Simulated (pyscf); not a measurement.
F–Si(F)(O–SiH₃)–O–SiH₃ + water (H₂O) → HO–Si(F)(O–SiH₃)–O–SiH₃ + hydrogen fluoride (HF), a four-centre exchange (singlet surface; F–Si, H–O broken, O–Si, F–H formed). Optimised with ωB97X-D3(BJ)/def2-SVP in PySCF. Energies in kJ/mol from the separated reactants.

Small-basis levels: PySCF, no dispersion term, spherical d functions. AM1 to PM7: differences of heats of formation from MOPAC. GFN2-xTB: tblite. Cost: rough CPU time at the saddle relative to B3LYP/6-31G*, from one job on a shared machine.

| level | barrier | reaction energy | cost |
|---|---|---|---|
| HF/STO-3G | 96.4 | +14.4 | 0.04 |
| HF/3-21G | 28.1 | +48.8 | 0.08 |
| HF/6-31G* | 146.1 | +58.2 | 0.1 |
| SVWN5/6-31G* | -17.6 | +56.3 | 1 |
| PBE/6-31G* | 46.2 | +60.4 | 2 |
| B3LYP/3-21G | -55.8 | +52.6 | 0.6 |
| B3LYP/6-31G* | 77.0 | +63.0 | 1 |
| B3LYP/6-311+G** | 108.0 | +32.0 | 2 |
| GFN2-xTB | 125.5 | +59.2 | – |
| AM1 | 276.2 | +95.8 | – |
| PM3 | 217.0 | +35.4 | – |
| PM7 | 237.8 | +82.6 | – |
| ωB97M-D3(BJ)/def2-TZVP | 91.4 | +37.5 | – |

Against the last row the barrier runs from -147.2 (B3LYP/3-21G) to +184.8 kJ/mol (AM1). At HF/3-21G, SVWN5/6-31G*, PBE/6-31G*, B3LYP/3-21G this geometry lies under one side, so the entry may be no barrier of that level: it is a single point on another level's saddle. ωB97M-D3(BJ)/def2-TZVP has limits of its own. On the product side the descent ends in a bound adduct, 37.3 kJ/mol under the separated species and 92.7 kJ/mol under the saddle at ωB97X-D3(BJ)/def2-TZVP. This is the saddle that the search found; another between the same sides may lie lower.
